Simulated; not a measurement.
`NCSP`: the same geometry under several functionals.

```yaml
crystal:
  periodic: [false, false, false]
  atoms:
    - {symbol: N, position_ang: [-1.166073, -0.782566, -0.952150]}
    - {symbol: C, position_ang: [-0.212364, -1.180298, 0.025789]}
    - {symbol: S, position_ang: [0.247365, 0.051001, 1.336532]}
    - {symbol: P, position_ang: [1.111194, 1.503531, 0.091120]}
    - {symbol: H, position_ang: [-0.799312, -0.048442, -1.545239]}
    - {symbol: H, position_ang: [-2.021789, -0.450091, -0.526660]}
    - {symbol: H, position_ang: [0.708144, -1.495946, -0.464860]}
    - {symbol: H, position_ang: [-0.591674, -2.022176, 0.608727]}
    - {symbol: H, position_ang: [2.321594, 1.716738, 0.799764]}
    - {symbol: H, position_ang: [0.486016, 2.657050, 0.629979]}
basis:
  gaussian: {orbitals: def2-TZVPP}
hamiltonian: {xc: hse06, dispersion: d4}
output: {orbitals: {seedname: orbitals}}
```

```sh
$ dft run in.yaml --threads 2 --pin off --events-out ev --progress --plain --max-ram 4352MiB
```

Shortened log:

```
Functional definition: HSE06
1304 factors; their error is unknown
111 factors; integrals over basis functions are off by at most 5.4e-7 eV
mean field evaluation 1: about -22732.8988 eV, gradient 5.8e1 eV
mean field evaluation 2: about -22720.4176 eV, gradient 9.0e1 eV
mean field evaluation 4: about -22739.8802 eV, gradient 4.3e0 eV
mean field evaluation 8: about -22739.9353 eV, gradient 4.1e-1 eV
mean field evaluation 16: about -22739.9355 eV, gradient 6.9e-5 eV
mean field -22739.93548518 eV, -835.6772153983 hartree, gradient 6.9e-5 eV, S^2 0.000000; 0 other end points of the search recorded, 0 dependent functions left out
reference -22739.93552367 eV, -835.6772168129 hartree; 25, 25 occupied and 205, 205 virtual orbitals, 1304 factors
Total energy: -22740.11560790 eV, -835.6838347863 hartree
```

Run time 4.7 s (2 threads of an Arm Neoverse V1 on a shared host); peak host memory 0.54 GiB.

With the line `hamiltonian: {xc: {name: r2SCAN0}, dispersion: d4}` (abridged; 7.5 s):

```
Functional definition: r2SCAN0
mean field evaluation 16: about -22747.2812 eV, gradient 6.5e-5 eV
mean field -22747.28124681 eV, -835.9471671593 hartree, gradient 6.5e-5 eV, S^2 0.000000
Total energy: -22747.34594226 eV, -835.9495446733 hartree
```

With the line `hamiltonian: {xc: pbe, dispersion: d4}` and forces (abridged; 3.8 s):

```
Functional definition: PBE
mean field evaluation 16: about -22738.5288 eV, gradient 8.4e-3 eV
mean field -22738.52875243 eV, -835.6255189234 hartree, gradient 2.3e-5 eV, S^2 0.000000
Total energy: -22738.75841597 eV, -835.6339589030 hartree
Atom 0 force    -0.055025    -0.309678    -0.194003 eV/Å
Atom 1 force    -0.004456    -0.073900    -0.088097 eV/Å
Atom 2 force     0.009015     0.056450     0.493006 eV/Å
Atom 3 force     0.001630    -0.058380    -0.390496 eV/Å
Atom 4 force     0.115354     0.258986    -0.210319 eV/Å
Atom 5 force    -0.302186     0.123092     0.134124 eV/Å
Atom 6 force     0.196487    -0.073014    -0.105301 eV/Å
Atom 7 force    -0.072463    -0.174530     0.138556 eV/Å
Atom 8 force     0.187836     0.060317     0.125649 eV/Å
Atom 9 force    -0.076192     0.190658     0.096882 eV/Å
Dipole moment:    -0.044378     0.101253    -0.079770 e Å
```

With the line `hamiltonian: {xc: {name: B3LYP}, dispersion: d4}` and forces (abridged; 7 s):

```
Functional definition: B3LYP
mean field evaluation 16: about -22751.9323 eV, gradient 5.1e-4 eV
mean field -22751.93232859 eV, -836.1180912619 hartree, gradient 1.7e-5 eV, S^2 0.000000
Total energy: -22752.30544849 eV, -836.1318031653 hartree
Atom 0 force    -0.151288     0.093434    -0.169985 eV/Å
Atom 1 force     0.148749    -0.371811     0.033616 eV/Å
Atom 2 force    -0.054470    -0.033686     0.377439 eV/Å
Atom 3 force     0.162778     0.286673    -0.109579 eV/Å
Atom 4 force    -0.041160    -0.012551    -0.021997 eV/Å
Atom 5 force    -0.018944     0.003214    -0.026211 eV/Å
Atom 6 force    -0.067915     0.006450     0.023146 eV/Å
Atom 7 force     0.024908     0.044559    -0.052555 eV/Å
Atom 8 force    -0.026430     0.005602    -0.027505 eV/Å
Atom 9 force     0.023773    -0.021884    -0.026370 eV/Å
Dipole moment:    -0.027366     0.115821    -0.075477 e Å
```

With the line `hamiltonian: {xc: {name: PBE-QIDH}}` (abridged; 8 s):

```
Functional definition: PBE-QIDH
mean field evaluation 16: about -22727.9485 eV, gradient 1.9e-4 eV
mean field -22727.94847694 eV, -835.2367009707 hartree, gradient 5.8e-6 eV, S^2 0.000000
12 core orbitals not correlated: weight in the atoms' cores, before any rotation towards them, 1.000 or more for the frozen orbitals, at most 0.000 for the correlated occupied ones
second order -22.34155726 eV of doubles, -0.00000000 eV of singles
Total energy: -22735.39567446 eV, -835.5103804318 hartree
```

With the line `hamiltonian: {xc: {name: r2SCANh}, dispersion: d4}` (abridged; 8 s):

```
Functional definition: r2SCANh
mean field evaluation 16: about -22747.6017 eV, gradient 5.1e-4 eV
mean field -22747.60174365 eV, -835.9589452009 hartree, gradient 3.7e-5 eV, S^2 0.000000
Total energy: -22747.66012055 eV, -835.9610905124 hartree
```

HSE06 is the plane-wave form, built on full-range PBE exchange.

B3LYP takes the VWN-RPA correlation (the form of Gaussian; ORCA's B3LYP/G).
